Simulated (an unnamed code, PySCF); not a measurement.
A molecule has these computed properties:

- mean static polarisability (ωB97X/def2-TZVPD, PySCF; gas phase, geometry PBE0-D3(BJ)/def2-TZVPD) = 34.4 bohr³
- dipole moment (CAM-B3LYP/def2-TZVPD, PySCF; gas phase, geometry PBE0-D3(BJ)/def2-TZVPD) = 0.29 D
- dipole moment (PBE0/def2-TZVPD, PySCF; gas phase, geometry PBE0-D3(BJ)/def2-TZVPD) = 0.26 D
- adiabatic ionisation energy (CCSD(T)/CBS(def2-TZVPP,def2-QZVPP) + [FCI - CCSD(T)]/def2-QZVPP, the unnamed code; electronic. No spin-orbit coupling) = 8.29 eV
- dipole moment (PBE/def2-TZVPD, PySCF; gas phase, geometry PBE0-D3(BJ)/def2-TZVPD) = 0.25 D
- dipole moment (ωB97X/def2-TZVPD, PySCF; gas phase, geometry PBE0-D3(BJ)/def2-TZVPD) = 0.18 D
- mean static polarisability (PBE/def2-TZVPD, PySCF; gas phase, geometry PBE0-D3(BJ)/def2-TZVPD) = 33.5 bohr³
- mean static polarisability (CAM-B3LYP/def2-TZVPD, PySCF; gas phase, geometry PBE0-D3(BJ)/def2-TZVPD) = 32.2 bohr³
- adiabatic ionisation energy (CCSD(T)/CBS(def2-TZVPP,def2-QZVPP) + [FCI - CCSD(T)]/def2-QZVPP, the unnamed code; 0 K, harmonic B3LYP-D3(BJ) zero-point energies. No spin-orbit coupling) = 8.30 eV

Question: Which substance is it?
(A) HBeBr (SMILES [BeH][Br])
(B) BeCl (SMILES [Be][Cl], multiplicity 2)
(C) HBe (SMILES [BeH], multiplicity 2)
(D) H2Be cation (SMILES [BeH2+], charge +1, multiplicity 2)

Answer: C, HBe (SMILES [BeH], multiplicity 2). The others differ: HBeBr (SMILES [BeH][Br]) has dipole moment 0.17 D (PBE/def2-TZVPD, PySCF) and dipole moment 0.39 D (CAM-B3LYP/def2-TZVPD, PySCF); the H2Be cation (SMILES [BeH2+], charge +1, multiplicity 2), in a linear geometry with equal bonds, has mean static polarisability 27.9 bohr³ (PBE/def2-TZVPD, PySCF) and mean static polarisability 39.8 bohr³ (ωB97X/def2-TZVPD, PySCF); BeCl (SMILES [Be][Cl], multiplicity 2) has dipole moment 0.84 D (PBE/def2-TZVPD, PySCF; gas phase, geometry PBE-D3(BJ)/def2-TZVPD) and mean static polarisability 41.9 bohr³ (PBE/def2-TZVPD, PySCF; gas phase, geometry PBE-D3(BJ)/def2-TZVPD).
